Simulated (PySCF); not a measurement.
Gas-phase reaction: 2 Al + 2 H + O2 → 2 AlOH

Energies from PySCF (xtb for GFN2), thermal terms from the rigid-rotor harmonic-oscillator model, ideal gas at 1 bar. The comparison is the NASA 1993 polynomial table, which mixes measured and estimated data. S°(298 K) at PBE0/def2-TZVP differs from the NASA 1993 table for AlOH (+24 J/mol/K); whether the harmonic model or the table's entry is off was not settled. † marks an energy on the PBE0/def2-TZVP geometry and frequencies; other levels use their own. MP2 and CCSD(T) freeze the core. Open shells (unrestricted): Al (multiplicity 2, electronic degeneracy 6), H (multiplicity 2), O2 (multiplicity 3); the rest are closed-shell singlets. GFN2 has no spin-polarisation term. Spin-orbit splitting is ignored; it lowers the true energy and changes the entropy of Al. MP2 isn't extrapolated to the basis-set limit; its ΔH°(298 K) is -1352.8 kJ in def2-SVP and -1441.8 kJ in def2-TZVPP. CCSD(T) isn't extrapolated to the basis-set limit; its ΔH°(298 K) is -1346.5 kJ in def2-SVP and -1421.3 kJ in def2-TZVPP. The harmonic model lacks anharmonicity and excited electronic states, which grow with temperature; levels with a mode under 35 cm⁻¹ are left out. Soft modes under 120 cm⁻¹ make the harmonic entropy rough for AlOH. The table's entry may be an old estimate for AlOH (not checked at source).

```csv
level,"ΔH°(298 K), kJ",minus table,"ΔG°(1400 K), kJ"
table,-1455.2,-,-955.1
CCSD(T)/def2-SVP†,-1346.5,108.7,-938.2
CCSD(T)/def2-TZVPP†,-1421.3,33.9,-1013.0
GFN2-xTB,-2116.4,-661.2,-1637.1
HF/def2-TZVP†,-1163.6,291.6,-755.2
M06-2X/def2-TZVP†,-1457.8,-2.6,-1049.5
MP2/def2-SVP†,-1352.8,102.4,-944.5
MP2/def2-TZVPP†,-1441.8,13.4,-1033.5
PBE0/def2-SVP†,-1343.4,111.8,-935.1
PBE0/def2-TZVP,-1367.5,87.7,-959.2
r2SCAN/def2-TZVP†,-1383.4,71.8,-975.1
ωB97X-V/def2-TZVP†,-1405.2,50.0,-996.9
```
